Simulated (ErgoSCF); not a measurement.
**MgOH (SMILES [OH][Mg]) at UB3LYP/pcseg-2**

Aim: the vertical ionisation energy of MgOH at UB3LYP/pcseg-2, from 2 runs. 

The results are computed with ErgoSCF 3.8.

8 further runs of the same task are left out: 4 that didn't finish, 4 set aside as unsound or not needed.

### Step 1. The system as given

MgOH: 3 atoms, total charge 0, spin state doublet. As SMILES, `[OH][Mg]`. Geometry: a GFN2-xTB relaxation, a rough one for these elements and not checked as a minimum.

Bond lengths: O1–Mg2 1.700 Å, O1–H3 0.951 Å. Angles: Mg2–O1–H3 179.0°.

### Step 2. The energy at UB3LYP/pcseg-2

Contents of input.xyz:

```xyz
3

O     -0.218580    -0.006320    -0.120400
Mg     1.272460    -0.001880     0.696130
H     -1.053890     0.008200    -0.575730
```

The basis set pcseg-2 is read from a file made from the Basis Set Exchange's data (not shown).

Launch:

```bash
$ ergo -m input.xyz -e 'set_nthreads(1)' -e 'spin_polarization = 1' -e 'basis = "pcseg-2"' -e 'scf.convergence_threshold = 1e-06' -e 'XC.type = "GC2"' -e 'scf.use_diagonalization = 1' -e 'tmpdir = "."' -e 'scf.max_number_of_iterations = 100' -e 'scf.output_mulliken_pop = 1' -e 'run "B3LYP-G"'
```

The log of the run:

```text
[...]
INDF Weighted mixed functional:
[...]
INSC Energy   1 =        -73.80733609519
[...]
INDE E_LUMO =         -0.09574638852
[...]
INSC Energy  13 =       -275.97646437230  ( diff     -0.000000000051386 )
[...]
RESC CONVERGED after  13 iterations.
RESC FINAL ENERGY:       -275.97646437230
RESC FINAL <S2> =          0.75030945289
[...]
INSC SCF: dipole_moment_x [atomic units] =       0.31462577
INSC SCF: dipole_moment_y [atomic units] =       0.01206133
INSC SCF: dipole_moment_z [atomic units] =       0.17366881
[...]
```

Run time: 57 s. Hardware: 1 thread of Intel Xeon at 2.50GHz (Skylake/Cascade Lake), shared host; peak memory 0.27 GiB.

### Step 3. The singlet cation, same level

Contents of molecule.xyz:

```xyz
3

O     -0.218580    -0.006320    -0.120400
Mg     1.272460    -0.001880     0.696130
H     -1.053890     0.008200    -0.575730
```

The basis set pcseg-2 is read from a file made from the Basis Set Exchange's data (not shown).

Launch:

```bash
$ ergo -m molecule.xyz -e 'set_nthreads(1)' -e 'scf.output_mulliken_pop = 1' -e 'XC.type = "GC2"' -e 'tmpdir = "."' -e 'scf.use_diagonalization = 1' -e 'scf.max_number_of_iterations = 100' -e 'basis = "pcseg-2"' -e 'scf.force_unrestricted = 1' -e 'charge = 1' -e 'scf.convergence_threshold = 1e-06' -e 'run "B3LYP-G"'
```

The log of the run:

```text
[...]
INDF Weighted mixed functional:
[...]
INSC Energy   1 =        -72.79403844838
[...]
INDE E_LUMO =         -0.36335594938
[...]
INSC Energy  11 =       -275.69763355382  ( diff     -0.000000000458897 )
[...]
RESC CONVERGED after  11 iterations.
RESC FINAL ENERGY:       -275.69763355382
RESC FINAL <S2> =          0.00000000000
[...]
INSC SCF: dipole_moment_x [atomic units] =       3.57454076
INSC SCF: dipole_moment_y [atomic units] =       0.00584122
INSC SCF: dipole_moment_z [atomic units] =       1.95691091
[...]
```

It took 34 s on 1 thread of Intel Xeon at 2.50GHz (Skylake/Cascade Lake), shared host; peak memory 0.27 GiB.

### Step 4. Results

At UB3LYP/pcseg-2:

| quantity | value |
| --- | --- |
| doublet MgOH: total energy | -275.97646 Eh |
| doublet MgOH: dipole moment | 0.91 D |
| doublet MgOH: ⟨S²⟩ | 0.750 |
| singlet cation: total energy | -275.69763 Eh |
| vertical ionisation energy (to the singlet cation) | 7.587 eV |

What this shows: Removing an electron at fixed nuclei costs 7.59 eV (175 kcal/mol). Only the singlet of the ionised species was computed; a triplet could lie lower.
